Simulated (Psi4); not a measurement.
C3H7O, doublet, at a GFN2-xTB geometry. Base run: Psi4 with HF/STO-3G.

The Psi4 input:
```
memory 2 GB

molecule mol {
0 2
  O     0.071016   -0.664560    0.191091
  C    -0.066928    0.673034   -0.090827
  C     1.358185   -1.190349    0.025896
  C    -1.445500    1.211084   -0.046957
  H     0.688640    1.129537   -0.713194
  H     1.292993   -2.255086    0.244584
  H     1.718407   -1.049417   -1.000227
  H     2.071102   -0.720744    0.714009
  H    -1.970384    1.096591   -1.004486
  H    -2.016531    0.679580    0.710337
  H    -1.426901    2.273405    0.191580
}

set basis sto-3g
set reference uhf

energy('scf')
print_variables()
```

Variants of this job, named by their change:

| change | ΔE vs base (kcal/mol) | <S^2> | SCF cycles | dipole (D) |
|---|---|---|---|---|
| base | 0.000 | 0.760 | 10 | 1.10 |
| reference = restricted open-shell | 1.86 | - | 8 | 1.10 |
| charge = 0; multiplicity = 4 | [?] | [?] | 15 | [?] |
| charge = 1; multiplicity = 3; reference = restricted open-shell | 173.8 | - | 12 | - |
| charge = -1; multiplicity = 1 | 173.1 | 0.000 | 8 | - |
| charge = 2; multiplicity = 2 | [?] | [?] | 17 | - |
| charge = 1; multiplicity = 3 | 170.8 | 2.016 | 13 | - |
| charge = 0; multiplicity = 6 | 551.3 | 8.765 | 13 | 1.26 |
| charge = 1; multiplicity = 1 | 120.6 | 0.000 | 9 | - |

Fill in the missing entries.


- charge = 0; multiplicity = 4, ΔE vs base (kcal/mol): 247.3
- charge = 0; multiplicity = 4, <S^2>: 3.774
- charge = 0; multiplicity = 4, dipole (D): 0.26
- charge = 2; multiplicity = 2, ΔE vs base (kcal/mol): 501.8
- charge = 2; multiplicity = 2, <S^2>: 0.773

Open shells are given as the SCF converged; they aren't shown to be the lowest states, and a large step between rows can be another state.

All states are at the same geometry, so the differences are vertical. Another spin state of an ion may lie lower. Anions depend strongly on diffuse functions, and one that lies above the neutral species isn't bound at this level. A row whose <S^2> is well above S(S+1) is a mixture of spin states.
